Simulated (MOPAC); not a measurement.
**PM6-D3 run of PO2 (phosphorus dioxide)**

What is the vertical ionisation energy of PO2 (phosphorus dioxide) at PM6-D3? 

Program for the calculation: MOPAC 23.2.5.

17 further runs of the same task are left out: 17 set aside as unsound or not needed.

### 1 Starting point

PO2 has 3 atoms, charge 0, and is taken as a doublet. SMILES: `[O]P=O`. The shape was relaxed beforehand at PM6-D3.

Bond lengths: O1–P2 1.470 Å, P2–O3 1.470 Å. Angles: O1–P2–O3 138.1°.

### 2 Vibrational wavenumbers at PM6-D3

Contents of job.mop:

```
PM6-D3 FORCE DOUBLET UHF THERMO AUX(PRECISION=6) T=10M THREADS=1
phosphorus dioxide, PM6-D3

O      0.276397 1     1.320392 1     0.301582 1
P     -0.330306 1     0.062435 1    -0.156130 1
O     -0.009021 1    -1.371769 1    -0.150987 1
```

On the command line:

```bash
$ mopac job.mop
```

job.out:

```text
MOPAC v23.2.5
PM6-D3 CALCULATION RESULTS
[...]
           Empirical Formula: O2 P  =     3 atoms
      MOLECULAR POINT GROUP   :   C2v
[...]
 DIPOLE           X         Y         Z       TOTAL
 POINT-CHG.     1.024    -2.673     0.000     2.862
 HYBRID        -0.343     0.895    -0.000     0.958
 SUM            0.681    -1.778    -0.000     1.904
          GRADIENT NORM =   0.09752
[...]
          ZERO POINT ENERGY       4.015 KCAL/MOL
[...]
 FREQUENCY           357.39         O 1 -- P 2         +50.0% ( 82.2%)      0.5%
[...]
 FREQUENCY          1081.30         O 1 -- P 2         +50.0% ( 70.5%)     87.3%
[...]
 FREQUENCY          1369.82         O 1 -- P 2         +50.0% ( 78.5%)     95.7%
[...]
   TEMP. (K)   PARTITION FUNCTION   H.O.F.    ENTHALPY  HEAT CAPACITY ENTROPY
                                   KCAL/MOL   CAL/MOLE    CAL/K/MOL  CAL/K/MOL
 298.00  VIB.     0.1225D+01                   243.4539     1.9725     1.2201
         ROT.     0.4970D+04                   888.2803     2.9808    19.8942
         INT.     0.6088D+04                  1131.7342     4.9533    21.1144
         TRA.     0.4831D+27                  1480.4672     4.9680    38.3372
         TOT.                      -62.943    2612.2014     9.9213    59.4516
 200.00  VIB.     0.1083D+01                    86.0943     1.2380     0.5895
         ROT.     0.2733D+04                   596.1613     2.9808    18.7056
[...]
           FORCE CONSTANT IN CARTESIAN COORDINATES (Millidynes/A)
    ATOM   CHEMICAL       X               Y               Z
   NUMBER   SYMBOL  FORCE CONSTANT  FORCE CONSTANT  FORCE CONSTANT
      1       O        9.586253        0.336323        0.001534
      2       P       14.567771        4.924963        0.014471
      3       O        5.616454        4.306122        0.001534
[...]
 * JOB ENDED NORMALLY *
[...]
```

Run time: 0.1 s. Hardware: 1 thread of Arm Neoverse N1, shared host.

### 3 The singlet cation: the energy at PM6-D3

Contents of job.mop:

```
PM6-D3 1SCF DISP CHARGE=1 THREADS=1 AUX(PRECISION=6)
O2P charge 1

O      0.276397 1     1.320392 1     0.301582 1
P     -0.330306 1     0.062435 1    -0.156130 1
O     -0.009021 1    -1.371769 1    -0.150987 1
```

On the command line:

```bash
$ mopac job.mop
```

job.out, shortened:

```text
MOPAC v23.2.5
PM6-D3 CALCULATION RESULTS
[...]
           Empirical Formula: O2 P  =     3 atoms
      MOLECULAR POINT GROUP   :   C2v
[...]
     SCF FIELD WAS ACHIEVED
[...]
                              SUM =        155.39948 KCAL/MOL = FINAL HEAT OF FORMATION
          TOTAL ENERGY            =       -715.61981 EV
          ELECTRONIC ENERGY       =      -1331.59920 EV
          CORE-CORE REPULSION     =        615.97940 EV
          COSMO AREA              =         74.20 SQUARE ANGSTROMS
          COSMO VOLUME            =         56.11 CUBIC ANGSTROMS
          IONIZATION POTENTIAL    =         18.905956 EV
          HOMO LUMO ENERGIES (EV) =        -18.906 -9.259
          NO. OF FILLED LEVELS    =          8
          MOLECULAR WEIGHT        =         62.9726         POINT GROUP:  C2v
[...]
                             CARTESIAN COORDINATES
   1    O        0.276397000     1.320392000     0.301582000
   2    P       -0.330306000     0.062435000    -0.156130000
   3    O       -0.009021000    -1.371769000    -0.150987000
           Empirical Formula: O2 P  =     3 atoms
      MOLECULAR POINT GROUP   :   C2v
[...]
              NET ATOMIC CHARGES AND DIPOLE CONTRIBUTIONS
  ATOM NO.   TYPE          CHARGE      No. of ELECS.   s-Pop       p-Pop       d-Pop
    1          O          -0.278247        6.2782     1.89446     4.38379
    2          P           1.556508        3.4435     1.14399     2.23356     0.06594
    3          O          -0.278261        6.2783     1.89448     4.38379
 DIPOLE           X         Y         Z       TOTAL
 POINT-CHG.    -2.373     0.451    -1.183     2.690
 HYBRID        -0.442     0.084    -0.221     0.501
 SUM           -2.815     0.535    -1.404     3.191
[...]
 * JOB ENDED NORMALLY *
[...]
```

Wall time 0.04 s (1 thread of Arm Neoverse N1, shared host).

### 4 Summary of results

Level: PM6-D3.

| quantity | value |
| --- | --- |
| run 2, PM6-D3: heat of formation | -62.9 kcal/mol |
| run 2, PM6-D3: lowest harmonic wavenumber | 357 cm⁻¹ |
| run 2, PM6-D3: highest harmonic wavenumber | 1370 cm⁻¹ |
| run 2, PM6-D3: zero-point energy | 16.8 kJ/mol |
| singlet cation: total energy | -26.29854 Eh |
| singlet cation: HOMO energy | -18.91 eV |
| singlet cation: LUMO energy | -9.26 eV |
| singlet cation: HOMO–LUMO gap | 9.65 eV |
| singlet cation: dispersion energy | -0.61 kJ/mol |
| singlet cation: heat of formation | 155.4 kcal/mol |
| vertical ionisation energy (to the singlet cation) | 9.468 eV |

What this shows: The vertical ionisation energy comes to 9.47 eV (218 kcal/mol). Only the singlet of the ionised species was computed; a triplet could lie lower. All 3 modes (run 2, PM6-D3) are real, so the shape is a minimum at this level.
